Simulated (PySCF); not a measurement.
Species: C2H2F2OS.
Numbering: `[F:1][CH:2]([F:3])[O:4][CH:5]=[S:6]` (hydrogens: H7 on C2; H8 on C5)

Structure used (GFN2-xTB), in Å, numbered top down from 1:
```xyz
8
C2H2F2OS angstrom
F     -1.926   -0.949    0.043
C     -0.995    0.009    0.068
F     -1.530    1.090   -0.522
O      0.090   -0.430   -0.654
C      1.327   -0.131   -0.232
S      1.736    0.720    1.070
H     -0.747    0.260    1.116
H      2.055   -0.561   -0.913
```

Jobs on this species (8 atoms, 56 electrons) with PySCF (density fitting). Hardware of each: an Arm Neoverse N1 with one thread, no GPU, on a shared host. The host was shared with other jobs, so the times are rough. Peak memory is the resident size of the whole Python process, interpreter and libraries included.

Question: Rank these jobs by wall time, shortest first.
A. PBE0/6-311+G(2d,p), IEF-PCM tetrahydrofuran, grid level 4; 25 singlets by TDA, 5 Tamm–Dancoff triplets, polarisability; 182 basis functions
B. PBE0/6-31G; shieldings, charges and field gradients; 62 basis functions
C. PBE0/def2-SVPD; 6 singlets by full TDDFT, 2 Tamm–Dancoff triplets, polarisability; 152 basis functions

Answer: B (8.8 s), C (24 s), A (52 s).

All jobs:

| level and settings | work | basis functions | SCF cycles | wall time | peak memory |
| --- | --- | --- | --- | --- | --- |
| PBE0/6-31G | shieldings, charges and field gradients | 62 | 14 | 8.8 s | 0.38 GiB |
| PBE0/pcSseg-1 | shieldings, charges and field gradients | 119 | 14 | 17 s | 0.52 GiB |
| PBE0/def2-SVPD | 6 singlets by full TDDFT, 2 Tamm–Dancoff triplets, polarisability | 152 | 14 | 24 s | 0.64 GiB |
| PBE0/6-311+G(2d,p), IEF-PCM tetrahydrofuran, grid level 4 | 25 singlets by TDA, 5 Tamm–Dancoff triplets, polarisability | 182 | 14 | 52 s | 0.75 GiB |

Question: What do all jobs in the table cost together?

Answer: About 1.7 min; the longest takes about 51 % of that, and about 5.9 times as long as the shortest.
